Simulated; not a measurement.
A set of cells, compared by their volume per atom.

Cell A: LaOF (R-3m), 6 atoms in the cell; this is a cell whose start was taken from, or built on, an entry of a structure database, and that this text hasn't matched to a measured one, k-point mesh 10×10×10 on the run's own vectors.
```
LaFO
1.0
   -2.03283     3.52097     0.00000
   -4.06567     0.00000     0.00000
   -2.03283     1.17366     6.79137
La O F
2 2 2
Direct
  0.74126   0.74126   0.77623
  0.25874   0.25874   0.22377
  0.62336   0.62336   0.12993
  0.37664   0.37664   0.87007
  0.87128   0.87128   0.38617
  0.12872   0.12872   0.61383
```

Cell B: LaOF (P4/nmm), 6 atoms in the cell; this is a cell whose start was taken from, or built on, an entry of a structure database, and that this text hasn't matched to a measured one, k-point mesh 8×8×6 on the run's own vectors.
```
CELL_PARAMETERS angstrom
      4.09487     0.00000     0.00000
      0.00000     4.09487     0.00000
      0.00000     0.00000     5.86324
ATOMIC_POSITIONS crystal
  La 0.50000 0.00000 0.71418
  La 0.00000 0.50000 0.28582
  O  0.00000 0.00000 0.50000
  O  0.50000 0.50000 0.50000
  F  0.50000 0.50000 0.00000
  F  0.00000 0.00000 0.00000
```

Plane-wave PAW calculations with the program, its default PAW set. Each column's cells are at rest at that level. The structures are the rest points that the relaxations reached, not proven lowest. The meshes named are those of the closing points.

Values (Å³):

```tsv
system	PBE
A	16.20
B	16.39
```

With PBE the value of B exceeds that of A by 0.19 Å³.
